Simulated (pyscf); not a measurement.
H₂N–NH₂ (SMILES NN) + SiH₂ (SMILES [SiH2]) [singlet] → H₂N–NH–SiH: (SMILES NN[SiH]) [singlet] + H₂ (SMILES [H][H]), a four-centre exchange (singlet surface; H–N, H–Si broken, N–Si, H–H formed). Single points on ωB97X-D3(BJ)/def2-SVP structures (PySCF, gas phase). Energies in kcal/mol from the separated reactants.

Small-basis levels: PySCF, no dispersion term, spherical d functions. AM1 to PM7: differences of heats of formation from MOPAC, which are fitted to 298 K values and so differ in kind from electronic energies by zero-point and thermal terms. Cost: rough CPU time at the saddle relative to B3LYP/6-31G*, from one job on a shared machine.

| level | barrier | reaction energy | cost |
|---|---|---|---|
| HF/6-31G* | 28.8 | -17.6 | 0.09 |
| MP2/6-31G* | 9.3 | -32.3 | 0.1 |
| BP86/6-31G* | -0.6 | -30.3 | 1 |
| PBE/6-31G* | -2.7 | -30.5 | 1 |
| B3LYP/LANL2DZ | [?] | -29.2 | 0.8 |
| B3LYP/6-31G* | 7.1 | -27.4 | 1 |
| M06-2X/6-31G* | 3.6 | -29.0 | 2 |
| PBE/def2-SVP | -7.8 | -29.3 | 2 |
| B3LYP/def2-SVP | 1.8 | -26.2 | 1 |
| AM1 | 14.3 | -40.0 | – |
| PM6 | [?] | -47.0 | – |
| PM7 | -0.8 | -59.4 | – |
| ωB97M-D3(BJ)/def2-TZVP | [?] | -26.6 | – |

Task: Fill in the missing entries.

Result: 
- B3LYP/LANL2DZ, barrier: 8.8
- PM6, barrier: -9.0
- ωB97M-D3(BJ)/def2-TZVP, barrier: 2.5

Against the last row the barrier runs from -11.5 (PM6) to +26.3 kcal/mol (HF/6-31G*). At BP86/6-31G*, PBE/6-31G*, PBE/def2-SVP, PM6, PM7 this geometry lies under the separated reactants. That alone doesn't mean that there is no barrier, since the step starts from a bound adduct. Each entry is a single point on another level's saddle. ωB97M-D3(BJ)/def2-TZVP has limits of its own. On the reactant side the descent ends in an adduct with a N–Si contact, 35.7 kcal/mol under the separated species and 37.1 kcal/mol under the saddle at ωB97X-D3(BJ)/def2-TZVP. What is counted as formed (N–Si) is already present as a longer contact in the reactant adduct; forming that adduct is a step of its own. At the saddle there is also a short H–Si contact that neither side keeps. H₂N–NH–SiH: [singlet] lies 64.2 kcal/mol over its isomer H₂N–Si:–NH₂ [singlet] (electronic energy, ωB97M-D3(BJ)/def2-TZVP). One saddle was located; it need not be the lowest between these sides.
